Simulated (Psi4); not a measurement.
**One shape, several levels: AlH2Cl (SMILES [H][Al]([H])[Cl])**

Aim: a comparison of 3 runs (PBE0/def2-SVP, TPSSh/6-311G**, MP2/cc-pVDZ) of AlH2Cl. 

The calculation is run with Psi4 1.11.

2 further runs of the same task are left out: 2 set aside as unsound or not needed.

## 1. Starting point

AlH2Cl has 4 atoms, charge 0, and is taken as a singlet. SMILES: `[H][Al]([H])[Cl]`. The shape comes from GFN2-xTB, which is rough for such elements, and wasn't checked as a minimum.

Bond lengths: Al1–Cl4 2.014 Å, Al1–H2 1.538 Å, Al1–H3 1.538 Å. Angles: H2–Al1–Cl4 121.9°, H3–Al1–Cl4 121.9°, H2–Al1–H3 116.1°.

## 2. The energy at PBE0/def2-SVP (run 1)

alclh2.in reads:

```
memory 1.6 GB

molecule {
  Al     0.049780     0.082930    -0.002200
  H      1.587020     0.109500     0.013310
  H     -0.651090     1.451440    -0.019500
  Cl    -0.985710    -1.643880     0.008400
  symmetry c1
  no_reorient
  no_com
}

set reference rks
set puream true
set e_convergence 1e-09
set d_convergence 1e-08
set scf_type pk
set dft_radial_points 99
set dft_spherical_points 590

result, w = energy('pbe0/def2-SVP', return_wfn=True)
oeprop(w, 'WIBERG_LOWDIN_INDICES', 'MULLIKEN_CHARGES', 'MAYER_INDICES', title='PBE0')
```

Run with:

```
$ psi4 alclh2.in alclh2.out -n 1
```

alclh2.out:

```text
[...]
  Running in c1 symmetry.
[...]
  Nuclear repulsion =   73.011449274731433
[...]
  Multiplicity = 1
[...]
  Nalpha       = 16
  Nbeta        = 16
[...]
    Number of basis functions: 46
[...]
   @RKS iter   1:  -703.35498502905284   -2.82846e-01   4.61796e-03 DIIS/ADIIS
[...]
   @RKS iter   9:  -703.38200533408440    1.13687e-13   2.27402e-09 DIIS
[...]
  @RKS Final Energy:  -703.38200533408440
   => Energetics <=
    Nuclear Repulsion Energy =             73.0114492747314330
    One-Electron Energy =               -1118.8886385179030185
    Two-Electron Energy =                 378.3143026610842412
    DFT Exchange-Correlation Energy =     -35.8191187519970953
    Empirical Dispersion Energy =           0.0000000000000000
    VV10 Nonlocal Energy =                  0.0000000000000000
    Total Energy =                       -703.3820053340845107
[...]
 Multipole Moments:
 ------------------------------------------------------------------------------------
     Multipole            Electronic (a.u.)      Nuclear  (a.u.)        Total (a.u.)
 ------------------------------------------------------------------------------------
 L = 1.  Multiply by 2.5417464519 to convert [e a0] to [Debye]
 Dipole X            :         28.7779018          -28.6747042            0.1031976
 Dipole Y            :         47.9950385          -47.8231668            0.1718717
 Dipole Z            :         -0.2095186            0.2041093           -0.0054093
 Magnitude           :                                                    0.2005465
[...]
```

Run time: 5.4 s. Hardware: 1 thread of AMD EPYC 7B13 (Zen 3), shared host; peak memory 0.47 GiB.

## 3. The energy at TPSSh/6-311G(d,p) (run 2)

input.dat reads:

```
memory 1.6 GB

molecule system {
  0 1
  Al     0.049780     0.082930    -0.002200
  H      1.587020     0.109500     0.013310
  H     -0.651090     1.451440    -0.019500
  Cl    -0.985710    -1.643880     0.008400
  units angstrom
  symmetry c1
  no_reorient
  no_com
}

set basis 6-311G**
set puream true
set e_convergence 1e-09
set d_convergence 1e-08
set scf_type pk
set dft_radial_points 99
set dft_spherical_points 590

result = energy("tpssh")
```

Run with:

```
$ psi4 -n 1 input.dat output.dat
```

output.dat:

```text
[...]
  Running in c1 symmetry.
[...]
  Nuclear repulsion =   73.011449274731433
[...]
  Multiplicity = 1
[...]
  Nalpha       = 16
  Nbeta        = 16
[...]
    Number of basis functions: 64
[...]
   @RKS iter   1:  -703.86759684027015   -2.67023e-01   5.69418e-03 DIIS/ADIIS
[...]
   @RKS iter   9:  -703.92217363191139   -7.73070e-12   5.61487e-09 DIIS
[...]
  @RKS Final Energy:  -703.92217363191139
   => Energetics <=
    Nuclear Repulsion Energy =             73.0114492747314330
    One-Electron Energy =               -1119.1928645200396204
    Two-Electron Energy =                 385.3590288768047571
    DFT Exchange-Correlation Energy =     -43.0997872634078831
    Empirical Dispersion Energy =           0.0000000000000000
    VV10 Nonlocal Energy =                  0.0000000000000000
    Total Energy =                       -703.9221736319112779
[...]
 Multipole Moments:
 ------------------------------------------------------------------------------------
     Multipole            Electronic (a.u.)      Nuclear  (a.u.)        Total (a.u.)
 ------------------------------------------------------------------------------------
 L = 1.  Multiply by 2.5417464519 to convert [e a0] to [Debye]
 Dipole X            :         28.8460691          -28.6747042            0.1713648
 Dipole Y            :         48.1087192          -47.8231668            0.2855524
 Dipole Z            :         -0.2101153            0.2041093           -0.0060060
 Magnitude           :                                                    0.3330798
[...]
```

Run time: 14 s. Hardware: 1 thread of AMD EPYC 7B13 (Zen 3), shared host; peak memory 1 GiB.

## 4. The energy at MP2/cc-pVDZ (run 3)

alclh2.in reads:

```
memory 1600 mb

molecule {
  Al     0.09407057     0.15671499    -0.00415740
  H      2.99903315     0.20692501     0.02515225
  H     -1.23038178     2.74282409    -0.03684966
  Cl    -1.86272194    -3.10648298     0.01587370
  units au
  symmetry c1
  no_reorient
  no_com
}

set basis cc-pVDZ
set reference rhf
set puream true
set e_convergence 1e-09
set d_convergence 1e-08
set scf_type pk
set num_frozen_docc 10
set mp2_type conv

e_tot = energy("mp2")
```

Run with:

```
$ psi4 -i alclh2.in -o alclh2.out -n 1
```

alclh2.out:

```text
[...]
  Running in c1 symmetry.
[...]
  Nuclear repulsion =   73.011449266648029
[...]
  Multiplicity = 1
[...]
  Nalpha       = 16
  Nbeta        = 16
[...]
    Number of basis functions: 46
[...]
   @RHF iter   1:  -702.62378927637837   -4.83808e-01   2.81560e-03 ADIIS/DIIS
[...]
   @RHF iter   9:  -702.63547682354078   -9.20863e-12   8.03180e-09 DIIS
[...]
  @RHF Final Energy:  -702.63547682354078
   => Energetics <=
    Nuclear Repulsion Energy =             73.0114492666480288
    One-Electron Energy =               -1118.9785802134774713
    Two-Electron Energy =                 343.3316541232886721
    Total Energy =                       -702.6354768235407846
[...]
 Multipole Moments:
 ------------------------------------------------------------------------------------
     Multipole            Electronic (a.u.)      Nuclear  (a.u.)        Total (a.u.)
 ------------------------------------------------------------------------------------
 L = 1.  Multiply by 2.5417464519 to convert [e a0] to [Debye]
 Dipole X            :         28.8334495          -28.6747042            0.1587453
 Dipole Y            :         48.0876570          -47.8231667            0.2644903
 Dipole Z            :         -0.2104355            0.2041093           -0.0063262
 Magnitude           :                                                    0.3085372
[...]
	SCS-MP2 Total Energy (a.u.)        :  -702.83894906061016
	SOS-MP2 Total Energy (a.u.)        :  -702.82435943424628
	SCSN-MP2 Total Energy (a.u.)       :  -702.71251005074237
[...]
	SOS-PI-MP2 Total Energy (a.u.)     :  -702.85583986936376
[...]
	MP2 Total Energy (a.u.)            :  -702.83664787822056
[...]
```

Run time: 5.1 s. Hardware: 1 thread of AMD EPYC 7B13 (Zen 3), shared host; peak memory 0.27 GiB.

## 5. Overview of the runs

```csv
run,level,properties,frozen core orbitals,energy (Eh),dipole moment (D),HOMO energy (eV),LUMO energy (eV),wall time
1,PBE0/def2-SVP,"(wiberg, mulliken, mayer)",0,-703.382005,0.51,-8.40,-1.39,5.4 s
2,TPSSh/6-311G**,–,0,-703.922174,0.85,-7.97,-1.87,14 s
3,MP2/cc-pVDZ,–,10,-702.836648,–,-11.60,1.26,5.1 s
```

## 6. What came out

| quantity | value |
| --- | --- |
| run 3: total energy | -702.83665 Eh |
| run 3: HOMO energy (Hartree–Fock orbitals) | -11.60 eV |
| run 3: LUMO energy (Hartree–Fock orbitals) | 1.26 eV |
| run 3: HOMO–LUMO gap (Hartree–Fock orbitals) | 12.86 eV |
| run 3: correlation energy (10 core orbitals frozen) | -201.2 mEh |

**Reading.** Totals of different functionals can't be ranked against each other. All runs together took 24 s, the longest 14 s.
